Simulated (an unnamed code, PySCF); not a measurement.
Wanted: the gas-phase enthalpy of formation of ClC(Cl)=C(Cl)Cl at 298 K. Reaction (SMILES): ClC(Cl)=C(Cl)Cl + 4 C (CH4) -> C=C (C2H4) [ethene] + 4 CCl (CH3Cl); bond separation energy.

Geometries: B3LYP-D3(BJ)/def2-TZVP minima from the unnamed code. Cores are frozen in the correlated levels unless marked. Open shells are spin-unrestricted. No spin-orbit coupling. Non-relativistic. CBS marks a two-point X^-3 extrapolation of the correlation energy; Hartree-Fock from the larger set. The bracket is a focal-point correction in the basis named. Unstable Hartree-Fock reference: ClC(Cl)=C(Cl)Cl. Thermal terms are rigid-rotor harmonic-oscillator values from B3LYP-D3(BJ) frequencies (PySCF) at 298.15 K and 1 atm. 1 Eh = 627.5095 kcal/mol. PBE is always shown; the other two functionals were drawn at random. The atomisation route leaves out scalar relativity and anharmonic zero-point terms, the atoms' spin-orbit terms, and in the frozen-core level the core correlation. Atomic data: G2/97 table in ASE.

Tabulated enthalpies of formation of the partners: C (CH4) -17.8 kcal/mol, ATcT 1.112; C=C (C2H4) 12.6 kcal/mol, ATcT 1.112; CCl (CH3Cl) -19.7 kcal/mol, ATcT 1.112. G2/97 and CRC values are older and not checked against later work.

```
level                                                                   computed ΔH of the reaction (kcal/mol)  ΔHf by atomisation and measured atoms (kcal/mol)
----------------------------------------------------------------------  --------------------------------------  ------------------------------------------------
PBE/def2-TZVPD (unnamed code)                                                                                   12.7                                             -37.8
B3LYP-D3(BJ)/def2-TZVPD (unnamed code + dftd3)                                                                   9.0                                              -0.4
PBE0-D4/def2-TZVPD (unnamed code + dftd4)                                                                       11.4                                             -22.5
RI-MP2/CBS(cc-pV(T+d)Z,cc-pV(Q+d)Z)+[CCSD(T)-MP2]/cc-pV(T+d)Z (unnamed code)                                     8.9                                              -5.8
```

Question: Derive ΔHf from the reaction at each level, and compare how far the levels part by the two routes.

Answer: 
The partners sum to 5.0 kcal/mol (products minus other reactants), so ΔHf = (5.0 - ΔH):
- PBE/def2-TZVPD: -7.7; errors -4.7 by the reaction, -34.8 by atomisation
- B3LYP-D3(BJ)/def2-TZVPD: -4.0; errors -1.0 by the reaction, +2.6 by atomisation
- PBE0-D4/def2-TZVPD: -6.4; errors -3.4 by the reaction, -19.5 by atomisation
- RI-MP2/CBS(cc-pV(T+d)Z,cc-pV(Q+d)Z)+[CCSD(T)-MP2]/cc-pV(T+d)Z: -3.9; errors -0.9 by the reaction, -2.8 by atomisation
All levels span 3.8 kcal/mol by the reaction and 37.4 by atomisation; without PBE they span 2.5 and 22.1. The errors are against the measured -3.0 kcal/mol (G2/97 table).
